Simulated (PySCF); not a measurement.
CH5Si, charge -1, singlet, at the geometry of the source list (in this run its highest filled SCF level lies above zero, so its values depend strongly on the basis, on diffuse functions most of all). Base run: DF-B3LYP/aug-cc-pVDZ (PySCF).

Here is a job for PySCF.
```python
from pyscf import gto, scf, dft

mol = gto.M(
    atom='''
C     0.00000000    0.19874800   -0.78725300
Si    0.00000000    0.19874800    1.09291600
H     0.00000000   -0.82101400   -1.17915000
H    -0.88314000    0.70862900   -1.17915000
H     0.88314000    0.70862900   -1.17915000
H    -1.20484400   -0.49686900    1.61589500
H     1.20484400   -0.49686900    1.61589500
''',
    basis='aug-cc-pvdz',
    charge=-1,
    verbose=4,
)

mf = dft.RKS(mol)
mf.xc = 'b3lyp'
mf = mf.density_fit(auxbasis='def2-universal-jkfit')
mf.kernel()
```

The base run was repeated with changes; each row names its change, and settings that it needs were set with it.

```json
[
 {"change": "base", "ΔE vs base (mEh)": "0.000", "SCF cycles": "11", "outcome": "converged"},
 {"change": "conv_tol = 1e-12", "ΔE vs base (mEh)": "0.000", "SCF cycles": "14", "outcome": "converged"},
 {"change": "init_guess = 1e", "ΔE vs base (mEh)": "0.000", "SCF cycles": "13", "outcome": "converged"},
 {"change": "conv_tol = 1e-6", "ΔE vs base (mEh)": "0.000", "SCF cycles": "8", "outcome": "converged"},
 {"change": "diis = off; damp = 0.3 (with mf.diis_start_cycle = 200; with mf.max_cycle = 150)", "ΔE vs base (mEh)": "0.000", "SCF cycles": "31", "outcome": "converged"},
 {"change": "conv_tol = 1e-4", "ΔE vs base (mEh)": "0.002", "SCF cycles": "6", "outcome": "converged"},
 {"change": "init_guess = huckel", "ΔE vs base (mEh)": "0.000", "SCF cycles": "11", "outcome": "converged"},
 {"change": "diis = off (with mf.max_cycle = 100)", "ΔE vs base (mEh)": "-", "SCF cycles": "100", "outcome": "not converged"},
 {"change": "diis_space = 4", "ΔE vs base (mEh)": "0.000", "SCF cycles": "11", "outcome": "converged"},
 {"change": "conv_tol_grad = 1e-3", "ΔE vs base (mEh)": "0.000", "SCF cycles": "11", "outcome": "converged"},
 {"change": "diis_space = 2", "ΔE vs base (mEh)": "0.000", "SCF cycles": "21", "outcome": "converged"},
 {"change": "solver = newton; init_guess = 1e", "ΔE vs base (mEh)": "0.000", "SCF cycles": "-", "outcome": "converged"},
 {"change": "level_shift = 0.3 (with mf.max_cycle = 100)", "ΔE vs base (mEh)": "0.000", "SCF cycles": "37", "outcome": "converged"}
]
```
